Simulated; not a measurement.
One change: `CCCCO` becomes `CCCCS`.

PBE0-D4/def2-TZVP geometries, multiplicity 1. Each molecule was computed in one conformer, which needn't be the lowest.

```tsv
property	`CCCCO`
size of the dipole moment (B3LYP/def2-TZVPP) / D	1.69
HOMO–LUMO gap (ωB97M-V/def2-TZVPP) / eV	12.68
LUMO energy (ωB97M-V/def2-TZVPP) / eV	2.49
HOMO–LUMO gap (B3LYP/def2-TZVPP) / eV	8.21
size of the dipole moment (ωB97M-V/def2-TZVPP) / D	1.70
HOMO energy (PBE/def2-TZVPP) / eV	-6.08
```

(1) Give the same properties after the change, and the shifts. (Estimate.)

Results:

(1) Computed: 
```csv
property,`CCCCS`,shift
size of the dipole moment (B3LYP/def2-TZVPP) / D,1.73,0.04
HOMO–LUMO gap (ωB97M-V/def2-TZVPP) / eV,11.18,-1.50
LUMO energy (ωB97M-V/def2-TZVPP) / eV,2.22,-0.27
HOMO–LUMO gap (B3LYP/def2-TZVPP) / eV,6.71,-1.50
size of the dipole moment (ωB97M-V/def2-TZVPP) / D,1.71,0.01
HOMO energy (PBE/def2-TZVPP) / eV,-5.46,0.62
```

With PBE0 the HOMO rises by 1.03 eV and the LUMO falls by 0.53 eV, so the gap narrows by about 1.56 eV. PBE moves the HOMO by 0.62 eV and ωB97M-V by 1.22 eV. Dipoles are sizes alone; their direction can turn.

B3LYP here is the variant with VWN-RPA as its local correlation; programs differ in this.

Positive LUMOs are unbound, so they and the gaps depend on the basis.

Wall times of runs on species here (15 atoms): PBE0-D4/def2-TZVPP single point (2 runs), 3.4 to 4.6 s each; B97M-V/def2-TZVPP single point (2 runs), 11 to 15 s each; PBE0-D4/def2-TZVP relaxation (2 runs), 23 to 26 s each; PBE0-D4/def2-TZVP vibrational analysis (2 runs), 3.7 to 4.7 min each. They ran on 4 threads of Arm Neoverse V1. The hosts were shared, and the program was a development build.
